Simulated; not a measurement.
Input file for the program: U-CCSD(T)/cc-pVTZ on C2, a point of a bond scan (R = 1.871 Å).

Input:
```yaml
crystal:
  periodic: [false, false, false]
  atoms:
    - {symbol: C, position_ang: [-0.00000000, -0.00000000, -0.62354277]}
    - {symbol: C, position_ang: [0.00000000, 0.00000000, 1.24708554]}
basis:
  gaussian:
    orbitals: cc-pVTZ
correlation: {method: ccsd_t, electrons: outside_noble_gas}
scf: {omitted_lower_state_checks: [cluster_reference]}
magnetization: {spin_polarized: true, initial_magnetization: 0}
```

### Question
Give the final energy of this run.

### Answer
-75.6478 hartree (reference determinant -75.4140, T1 diagnostic 0.098). Its determinant has ⟨S²⟩ = 1.94, a mixture of spin states.
